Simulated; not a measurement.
The input, for the program:

```yaml
crystal:
  periodic: [false, false, false]
  atoms:
    - {symbol: Si, position_ang: [0.000000, 0.000000, 1.802719]}
    - {symbol: N, position_ang: [0.000000, 0.000000, -0.240613]}
    - {symbol: H, position_ang: [0.000000, 0.000000, -1.562106]}
basis:
  gaussian: {orbitals: 6-31G, point_charges: [{charge: -1.00, position_ang: [4.346, 0.660, 0.528]}]}
correlation: {method: fic_mrcisd_q, electrons: valence, active_space: {window: {electrons: 2, orbitals: 2}}}
scf: {lower_state_search: light}
magnetization: {spin_polarized: true, initial_magnetization: 0}
```

```sh
$ dft run in.yaml --threads 1 --pin off --events-out ev --progress --plain --max-ram 2393MiB
```

**Question.** How does this run end?

**Answer.** Refused. The input was made wrong on purpose (active space on unrestricted orbitals), so the run isn't a sound calculation of what was asked.
```
Error: invalid value for `correlation.active_space`: it starts from restricted Hartree–Fock orbitals; set hamiltonian.xc: hf without magnetization.spin_polarized
```

Run time: the run behind this (3 atoms in its input) lasted 0.04 s of wall time on one thread of Intel Xeon at 2.5 GHz. The host was shared with other jobs. The program was a development build.
